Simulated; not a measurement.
A nudged elastic band was laid between two geometries of BClH₂O (5 atoms, charge 0, multiplicity 1).

All numbers below come from RKS PBE-D4/def2-mTZVP.

| Item | Value |
| --- | --- |
| movable images | 5 |
| climbing image | yes |
| spring | 5.0 eV/Å² |
| optimiser | quadratic models (default) |
| start path | through a guess of the saddle point |
| force threshold | 0.03 eV/Å |
| iteration limit | 60 |
| end points | relaxed |

Initial state:

```xyz
5
Properties=species:S:1:pos:R:3
B 0.191 -0.118 0.235
H -0.064 -0.103 1.406
Cl 1.866 0.128 -0.278
O -0.743 -0.314 -0.728
H -1.635 -0.440 -0.354
```

Final state:

```xyz
5
Properties=species:S:1:pos:R:3
B -0.514 -0.242 0.178
H 1.344 0.082 0.530
Cl 2.679 0.314 0.704
O -1.757 -0.462 -0.117
H -2.137 -0.539 -1.014
```

**Question.** Which bonds break or form, and what moves?

**Answer.** Bonds broken: B1–H2, B1–Cl3. Bonds formed: H2–Cl3. BClH2O becomes BHO + ClH.

**Question.** Give the energies along the band, and the barrier.

**Answer.** It converged. The highest image is number 3 of 0 to 6, 325.7 kJ/mol above the first end and 3.2 kJ/mol above the last; the last end lies 322.5 kJ/mol above the first. Neighbouring images differ by up to 2.0 eV, so the band resolves the path poorly. A vibrational analysis at the climbing image gives one clearly imaginary mode, 200i cm⁻¹: a first-order saddle point. The orbitals stay closed-shell, which can raise the energy where a bond breaks towards radicals; this wasn't checked here.

```tsv
image	path coordinate (Å)	energy (kJ/mol)	B1–H2 (Å)	B1–Cl3 (Å)	H2–Cl3 (Å)
0	0.00	0.0	1.20	1.77	2.57
1	0.55	86.8	1.16	1.94	2.22
2	1.11	282.2	1.17	2.41	1.95
3	1.66	325.7	1.37	2.78	1.60
4	2.22	324.6	1.67	3.05	1.42
5	2.79	323.4	1.87	3.23	1.37
6	3.35	322.5	1.92	3.28	1.37
```

**Question.** What is the geometry of the highest image?

**Answer.** 
```xyz
5
Properties=species:S:1:pos:R:3
B -0.457 -0.123 0.449
H 0.820 0.100 0.900
Cl 2.313 0.126 0.336
O -1.046 -0.422 -0.669
H -2.015 -0.528 -0.735
```

Time of the run: 81 s on 1 thread of Intel(R) Xeon(R) 6975P-C (Granite Rapids) (shared host), peak memory 0.12 GiB.
